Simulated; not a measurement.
The same path of CH3NSi (6 atoms, charge 0, multiplicity 1) was run 3 times with different band settings. Lost on the way: C1–H4. Made: N2–H4.

All numbers below come from RKS PBE0-D4/STO-3G.

Relaxed end points:

```xyz
6
Properties=species:S:1:pos:R:3
C -0.433 -0.937 -0.131
N 0.819 -1.020 0.282
Si 0.202 0.705 0.040
H -1.166 -1.725 -0.354
H 0.693 1.430 -1.104
H -0.073 1.483 1.220
```

```xyz
6
Properties=species:S:1:pos:R:3
C -1.339 -0.583 -0.438
N -0.110 -0.939 -0.025
Si -0.030 0.815 -0.039
H 0.288 -1.897 0.128
H 0.990 1.244 -0.970
H 0.243 1.296 1.298
```

Common settings: spring 5.0 eV/Å²; optimiser quadratic models (default); start path through a guess of the saddle point; force threshold 0.05 eV/Å; iteration limit 60; end points relaxed.

| run | movable images | climbing image |
| --- | --- | --- |
| 1 | 5 | yes |
| 2 | 4 | no |
| 3 | 2 | yes |

Task: What does each run give, and how far can it be trusted?

Result: Run 1: converged after 10 iterations, highest image 3.835 eV above the first end. Neighbouring images differ by up to 1.7 eV, so the band resolves the path poorly. A vibrational analysis at the climbing image gives one clearly imaginary mode, 1595i cm⁻¹: a first-order saddle point.
Run 2: converged after 9 iterations, highest image 3.451 eV above the first end. Neighbouring images differ by up to 2.3 eV, so the band resolves the path poorly. No image climbed, so the highest image needn't sit at the top of the path.
Run 3: converged after 19 iterations, highest image 3.834 eV above the first end. Neighbouring images differ by up to 2.7 eV, so the band resolves the path poorly. Another band between the same ends (5 images) ends at a top of the same energy, where a vibrational analysis finds 1 clearly imaginary mode. So few images can step over the top or miss a turn of the path.
The orbitals stay closed-shell, which can raise the energy where a bond breaks towards radicals; this wasn't checked here. Limits of this set-up: minimal basis.

Wall times: PBE0-D4/STO-3G relaxation (2 runs, 6 atoms), 7.1 to 9.1 s each; PBE0-D4/STO-3G vibrational analysis, 18 s; PBE0-D4/STO-3G path search (3 runs, 6 atoms), 28 to 37 s each. They ran on one thread of Arm Neoverse V2. Launch command: `dft run input.yaml --threads 1 --pin off --max-ram 2048MiB --backend cpu --events-out ev --progress --plain --runs-dir out`. This isn't a like-for-like benchmark. The hosts were shared, so the times are rough. The program was a development build.
